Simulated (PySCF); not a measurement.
# Heteronuclear NMR

Atoms are numbered as in `[CH3:1][CH2:2][CH2:3][N+:4](=[O:5])[O-:6]`; H(Xn) means a hydrogen on atom n.

Theoretical values (PySCF 2.14): geometry: PBE0-D3(BJ)/def2-TZVP, B97-2/pcSseg-2 with gauge-including orbitals. Non-relativistic, no solvent, single conformer, averaged over atoms made equivalent by symmetry, fast rotation or ring inversion.

**Question.** Where does ¹⁵N resonate?

**Answer.** 
```tsv
atoms	environment	σ (ppm)	δ (ppm)
N4	nitrogen bonded to C, 2 O	-154.3	-7.8
```

Shieldings were converted by a linear fit to measured shifts: ¹⁵N: δ = -149.73 − 0.920σ (rms 6.4 ppm, 44 shifts vs CH3NO2, solution or neat liquid). Occasional misses reach two or three times the rms, and more in compound classes unlike the fitted ones.

On a 300 MHz spectrometer ¹⁵N resonates near 30.4 MHz, so 1 ppm is 30.4 Hz.

**Question.** What are the ¹⁷O shifts?

**Answer.** 
```json
{"atoms": "O5/O6", "environment": "oxygen bonded to N", "σ (ppm)": "-327.2", "δ (ppm)": "583.9"}
```

Shieldings were converted by a linear fit to measured shifts: ¹⁷O (scatter 12.2 ppm rms vs liquid water, solution or neat liquid). A few per cent of atoms miss by over 2 rms, more outside the fitted compound classes.

On a 400 MHz spectrometer ¹⁷O resonates near 54.2 MHz, so 1 ppm is 54.2 Hz.

The B97-2/pcSseg-2 NMR shielding run behind this (13 atoms in its input) took 38 s of wall time on one thread of Arm Neoverse V1, with a peak memory of 1.3 GiB. The host was shared, so the time is rough.
